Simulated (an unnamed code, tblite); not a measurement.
Cost and result up the ladder for the cluster C₅⁻ (the lowest doublet isomer of a short search) (5 atoms). Total charge -1; doublet. Geometry: PBE-D4/def2-SVPD.

```xyz
5

C    -1.051   -0.465    0.636
C     1.040    0.473   -0.648
C     2.074    0.938   -1.285
C    -2.086   -0.930    1.271
C     0.023   -0.016    0.026
```

The unnamed code on 4 threads of Arm Neoverse V2 on a shared host; xTB runs through tblite. Times are rough, summed over both states, and most runs start from the orbitals of an earlier one. No level here is sound enough to serve as a yardstick. The other state is a singlet.

The xTB rows come from tblite. The structure comes from a short search, and lower isomers may exist.

Run but left out: HF/def2-TZVPPD, MP2/def2-TZVPPD (doublet: ⟨S²⟩ 1.32, where a pure state has 0.75).

Raw xTB energies of ions are shifted by several eV, and xTB has no spin-polarisation term.

| level | functions | wall time | vertical IE (eV) | remarks |
| --- | --- | --- | --- | --- |
| GFN1-xTB | 20 | – | 6.94 | – |
| GFN2-xTB | 20 | – | 6.54 | – |
| PBE-D4/def2-TZVPD | 185 | 3.8 s | 2.87 | restricted SCF unstable in HF (singlet) |
| PBE0-D4/def2-TZVPD | 185 | 5.5 s | 3.07 | restricted SCF unstable in HF (singlet) |
| r2SCAN-D4/def2-TZVPD (with forces) | 185 | 8.6 s | 3.04 | restricted SCF unstable in HF (singlet) |
